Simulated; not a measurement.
Lattice parameter a of SiC (P6₃mc, No. 186, 12 atoms in the cell) at several levels of theory

No measured value is used here.

```tsv
level (code)	value (Å)
LDA	3.059
PBE	3.095
PBEsol	3.079
revPBE	3.107
PBEsol-D3(BJ)	(withheld)
rVV10	(withheld)
r²SCAN+rVV10	3.076
HSE06	3.074
```

Problem. Complete the blanks.

Solution. 
- PBEsol-D3(BJ), value (Å): 3.061
- rVV10, value (Å): 3.105

LDA, PBE, PBEsol, revPBE, PBEsol-D3(BJ), rVV10, r²SCAN+rVV10, HSE06: the relaxation could not lower the start's symmetry, so the cell can be a saddle point above a distorted one. Cutoffs and k meshes differ between the levels. The program's density-functional and Hartree–Fock values are scalar-relativistic unless marked +SOC, with PAW data made under PBE.
